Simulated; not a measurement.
Input (RI-MP2/aug-cc-pVTZ): A basis named .json is the Basis Set Exchange file of that set.

Input:
```yaml
crystal:
  periodic: [false, false, false]
  atoms:
    - {symbol: C, position_ang: [-0.00000000, -0.00000000, -0.62581248]}
    - {symbol: N, position_ang: [0.00000000, 0.00000000, 0.53641070]}
basis:
  gaussian:
    orbitals: aug-cc-pVTZ
    fitting: {mean_field: def2-universal-jkfit, correlation: aug-cc-pVTZ-RIFIT.json}
total_charge: -1
magnetization: {spin_polarized: false}
correlation: {method: mp2, electrons: outside_noble_gas}
```

Output:

```
Functional definition: HF
integrals: 0.01 GiB planned
152 factors; integrals over basis functions are off by at most 4.4e-1 eV
212 factors; integrals over basis functions are off by at most 4.0e-1 eV
mean field: 0.10 GiB planned
mean field evaluation 1: about -2512.0760 eV, gradient 1.4e1 eV
mean field evaluation 2: about -2512.6892 eV, gradient 6.2e0 eV
mean field evaluation 4: about -2512.7783 eV, gradient 9.6e-1 eV
mean field evaluation 8: about -2512.7803 eV, gradient 1.7e-6 eV
mean field -2512.78030582 eV, -92.3429730151 hartree, gradient 1.7e-6 eV, S^2 0.000000; 0 other end points of the search recorded, 0 dependent functions left out
2 core orbitals not correlated
reference -2512.78030582 eV, -92.3429730151 hartree; 5, 5 occupied and 85, 85 virtual orbitals, 212 factors
second order -9.48353598 eV of doubles, -0.00000000 eV of singles
Total energy: -2522.26384179 eV, -92.6914865340 hartree
```
